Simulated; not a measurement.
The input, for the program:

```yaml
crystal:
  periodic: [false, false, false]
  atoms:
    - {symbol: Al, position_ang: [0.000000, -0.084423, 1.918457]}
    - {symbol: C, position_ang: [0.000000, 0.414488, 0.073585]}
    - {symbol: Cl, position_ang: [0.000000, -0.076169, -1.484972]}
basis:
  gaussian: {orbitals: def2-SVP, point_charges: [{charge: 0.50, position_ang: [4.837, -0.091, 0.140]}]}
magnetization: {spin_polarized: false}
hamiltonian: {xc: {name: B3LYP}}
correlation: {method: ccsd, electrons: outside_noble_gas}
scf: {omitted_lower_state_checks: [cluster_reference]}
```

```sh
$ dft run in.yaml --threads 1 --pin off --events-out ev --progress --plain --max-ram 2393MiB
```

Output:

```
these checks for a lower state are left out or cut short: cluster_reference
464 factors; integrals over basis functions are off by at most 1.1e-3 eV
mean field evaluation 1: about -20137.7579 eV, gradient 5.1e1 eV
mean field evaluation 2: about -20137.8271 eV, gradient 5.1e1 eV
mean field evaluation 4: about -20145.3196 eV, gradient 1.1e1 eV
mean field evaluation 8: about -20145.9823 eV, gradient 1.6e-1 eV
mean field evaluation 16: about -20145.9851 eV, gradient 1.1e-2 eV
mean field evaluation 32: about -20145.9258 eV, gradient 4.9e-1 eV
mean field -20145.98514682 eV, -740.3512987065 hartree, gradient 1.6e-6 eV, S^2 0.000000; 4 other end points of the search recorded, 0 dependent functions left out; unrestricted orbitals would lower it
11 core orbitals not correlated: weight in the atoms' cores, before any rotation towards them, 1.000 or more for the frozen orbitals, at most 0.000 for the correlated occupied ones
reference -20104.80026889 eV, -738.8377823585 hartree; 7, 7 occupied and 32, 32 virtual orbitals, 464 factors
second order -8.70636068 eV of doubles, -0.36115158 eV of singles
cycle   1  -8.85196690 eV  change    2.0e-1 eV  update   1.4e-1
cycle   2  -9.23809843 eV  change   -3.9e-1 eV  update   6.2e-2
cycle   3  -9.38232063 eV  change   -1.4e-1 eV  update   2.3e-2
cycle   4  -9.38881630 eV  change   -6.5e-3 eV  update   1.1e-2
cycle   5  -9.38930343 eV  change   -4.9e-4 eV  update   7.7e-3
cycle   6  -9.39127162 eV  change   -2.0e-3 eV  update   4.9e-3
cycle   7  -9.39079713 eV  change    4.7e-4 eV  update   2.9e-3
cycle   8  -9.39145857 eV  change   -6.6e-4 eV  update   1.2e-3
cycle   9  -9.39164358 eV  change   -1.9e-4 eV  update   6.1e-4
cycle  10  -9.39131589 eV  change    3.3e-4 eV  update   3.2e-4
cycle  11  -9.39138801 eV  change   -7.2e-5 eV  update   2.1e-4
cycle  12  -9.39130868 eV  change    7.9e-5 eV  update   1.5e-4
cycle  13  -9.39132336 eV  change   -1.5e-5 eV  update   1.3e-4
cycle  14  -9.39130689 eV  change    1.6e-5 eV  update   1.3e-4
cycle  15  -9.39129949 eV  change    7.4e-6 eV  update   1.3e-4
cycle  16  -9.39129889 eV  change    6.0e-7 eV  update   1.3e-4
cycle  17  -9.39131183 eV  change   -1.3e-5 eV  update   1.3e-4
cycle  18  -9.39114182 eV  change    1.7e-4 eV  update   1.2e-4
cycle  19  -9.39110671 eV  change    3.5e-5 eV  update   8.5e-5
cycle  20  -9.39109943 eV  change    7.3e-6 eV  update   4.4e-5
cycle  21  -9.39111631 eV  change   -1.7e-5 eV  update   2.2e-5
cycle  22  -9.39112714 eV  change   -1.1e-5 eV  update   1.2e-5
WARN: the results are in doubt because among natural orbitals full CI differs from the method by -0.091 eV
Total energy: -20114.19139603 eV, -739.1828999155 hartree
In doubt: among natural orbitals full CI differs from the method by -0.091 eV
Checks for a lower state left out: cluster_reference
```

Ran on 1 thread of Arm Neoverse V1, shared host: 3.5 s wall, 0.1 GiB peak host memory.
